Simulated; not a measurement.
# How far each method lies from full CI for H2B–B, triplet

Geometry: a point of a breathe scan, not a stationary point.

```tsv
atom	x (Å)	y (Å)	z (Å)
B	0.0000	0.0000	1.0107
B	0.0000	0.0000	-1.3605
H	0.0000	1.5676	1.8760
H	0.0000	-1.5676	1.8760
```

Basis 6-31G. Only valence electrons are correlated (noble-gas cores frozen), which leaves 8 electrons in 20 orbitals. Prefix R: restricted or restricted open-shell reference; prefix U: unrestricted. Active spaces: valence = (8e, 10o) chosen from the atoms' valence shells; pair = (4e, 4o) about the gap.

Full CI is exact within this basis and frozen core; it isn't the basis-set limit. The frozen core follows each run's orbitals, which can shift R against U totals by a few meV.

Unrestricted rows (U) aren't spin-pure: their determinants' ⟨S²⟩ exceeds S(S+1) by up to 0.16, so they mix in states of higher spin. For open shells CISD and CISDTQ are restricted-active-space CI with the open shells as a complete middle space.

```
UHF ⟨S²⟩                          : 2.164
T1 diagnostic (RCCSD)             : 0.0693
largest doubles amplitude (RCCSD) : 0.096
T1 diagnostic (UCCSD)             : 0.0739
```

| level | E − E(RHF) (eV) |
| --- | --- |
| UHF | -0.2847 |
| RMP2 | -2.6118 |
| UMP2 | -2.4517 |
| RCCSD* | -3.9126 |
| UCCSD* | -3.9271 |
| RCCSD(T)* | -4.0895 |
| UCCSD(T)* | -4.0793 |

Q: Estimate how far full CI in 6-31G lies from RCCSD(T). The table doesn't fix it; the size of (T) and the diagnostics are the guide.

A: Full CI in 6-31G lies 11.4 kJ/mol below RCCSD(T), which is 67 % of the (T) step (-17.1 kJ/mol). T1 is raised, and the rest is a large part of (T). The miss exceeds 1 kcal/mol.

The other levels:

```csv
level,E − E(full CI) (kJ/mol),share of correlation (%),wall time
CISD,60.8,85.03,0.66 s
BCCD(T)*,10.1,97.52,1.3 s
RCCSDT,1.5,99.62,–
UCCSDT,1.6,99.59,–
CISDTQ,4.0,99.01,6.5 s
RCCSDT(Q),0.8,99.79,3.7 s
UCCSDT(Q),0.3,99.92,3.5 s
CASSCF (valence space),65.6,83.85,–
NEVPT2 (valence space),18.2,95.51,3.6 s
MRCISD (valence space),1.9,99.53,–
MRCISD+Q (valence space),0.8,99.80,5.5 s
MRCISD+Q(relaxed) (valence space),-0.3,100.07,7 s
```

An asterisk marks runs whose energy the program itself flagged as in doubt.

The correlation energy at full CI, counted from RHF, is -4.207 eV. That run took 66 s on 1 thread of Arm Neoverse V2, shared host over 5,855,680 determinants.

Run but not shown, since their state or frozen core can't be matched to the reference's or they repeat it: CASSCF (pair space), NEVPT2 (pair space), MRCISD (pair space), MRCISD+Q (pair space).

Times hold each run's SCF and search for its determinant on a shared host, so for small cases they say little of a method's own cost; they ran on 1 thread of Arm Neoverse V2.

The full-CI state has the irrep B1 of C2v, in the program's axes.

Natural occupations of full CI about the gap: 1.922 1.875 1.874 0.987 0.952 0.123 0.073 0.072 0.054 0.044; effectively unpaired electrons, Σ n²(2−n)², 2.24.
